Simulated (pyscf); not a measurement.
acetylene (HC≡CH) + allene (H₂C=C=CH₂) -> cyclic C₅H₆ (SMILES C=C1C=CC1), a cycloaddition (singlet surface; none broken, C–C, C–C formed). Single points on ωB97X-D3(BJ)/def2-SVP structures (PySCF, gas phase). MP2 and CC: frozen core, UHF for open shells. ΔMP2 is the change of the MP2 total energy from the triple- to the quadruple-zeta basis. Energies in kcal/mol from the separated reactants.

Small-basis levels: PySCF, no dispersion term, spherical d functions. AM1 to PM7: differences of heats of formation from MOPAC. Cost: rough CPU time at the saddle relative to B3LYP/6-31G*, from one job on a shared machine.

```csv
level,barrier,reaction energy,cost
HF/STO-3G,74.7,-80.2,0.03
HF/3-21G,70.6,-30.9,0.05
HF/6-31G*,67.9,-44.2,0.07
MP2/6-31G*,33.3,-48.7,0.10
SVWN5/6-31G*,11.9,-70.6,1
B3LYP/STO-3G,34.4,-76.3,0.5
B3LYP/6-31G*,34.5,-48.0,1
PBE/def2-SVP,23.1,-54.5,2
AM1,45.8,-28.3,–
CCSD(T)/def2-TZVPP + ΔMP2(QZVPP),31.1,-44.3,–
```

Against the last row the barrier runs from -19.3 (SVWN5/6-31G*) to +43.5 kcal/mol (HF/STO-3G). CCSD(T)/def2-TZVPP + ΔMP2(QZVPP) has limits of its own. The same reactants have a lower exit, to HC≡C–CH₂–CH=CH₂ (barrier +34.5 kcal/mol at ωB97M-D3(BJ), against +43.4 kcal/mol here). This is the saddle that the search found; another between the same sides may lie lower. The closed-shell reference at the saddle is unstable to symmetry breaking, so a lower, open-shell (diradical-like) solution exists there. The saddle and all barriers here are for the closed-shell state; treat them with care. The CCSD(T) − MP2 part came from the unnamed code, without density fitting, on the same reference.
